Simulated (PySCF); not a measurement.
A species of formula C3H3NO has this rotational fingerprint, computed with PySCF, PBE0-D3(BJ)/def2-SVP geometry optimisation, gas phase:

* Rotational constants: A = 10184, B = 9763, C = 4985 MHz
* Dipole components: |μa| = 1.44 D, |μb| = 0.61 D, |μc| = 0.00 D
* Inertial defect: 0.00 u·Å²
* κ: 0.84

Question: Which structure is it? (One computed conformer of each.)
A. propiolamide (`C#CC(N)=O`)
B. `c1cocn1`
C. acetyl cyanide, `CC(=O)C#N`
D. `[CH2:1]=[CH:2][N:3]=[C:4]=[O:5]` with C1–C2–N3–C4 0°

Answer: B. It is c1cocn1, an asymmetric top, point group Cs. The candidates at the same level (rigid rotor, commonest isotopes):

```json
{"SMILES": "CC(=O)C#N", "A (MHz)": "10254", "B (MHz)": "4154", "C (MHz)": "3012", "μa (D)": "2.34", "μb (D)": "2.43", "μc (D)": "0.00", "Δ (u·Å²)": "-3.16", "point group": "Cs", "rotor": "asymmetric top"}
{"SMILES": "C=CN=C=O", "A (MHz)": "25240", "B (MHz)": "2817", "C (MHz)": "2534", "μa (D)": "2.15", "μb (D)": "0.09", "μc (D)": "0.00", "Δ (u·Å²)": "0.00", "point group": "Cs", "rotor": "near-prolate asymmetric top"}
{"SMILES": "C#CC(N)=O", "A (MHz)": "11459", "B (MHz)": "4118", "C (MHz)": "3029", "μa (D)": "0.93", "μb (D)": "3.77", "μc (D)": "0.00", "Δ (u·Å²)": "0.00", "point group": "Cs", "rotor": "asymmetric top"}
{"SMILES": "c1cocn1", "A (MHz)": "10184", "B (MHz)": "9763", "C (MHz)": "4985", "μa (D)": "1.44", "μb (D)": "0.61", "μc (D)": "0.00", "Δ (u·Å²)": "0.00", "point group": "Cs", "rotor": "asymmetric top"}
```

`CC(=O)C#N` has B 57 % too low; `C#CC(N)=O` has B 58 % too low; `C=CN=C=O` has A 148 % too high. In the right answer the mirror of this Cs structure is the ab plane, so μc vanishes by symmetry. No structure here is proved a minimum.

Run times: 4 timed runs behind this (PBE0-D3(BJ)/def2-SVP geometry optimisation; inputs of 8 atoms) needed 12 to 29 s of wall time each, on one thread of Arm Neoverse N1 or Arm Neoverse V1. The hosts were shared with other jobs.
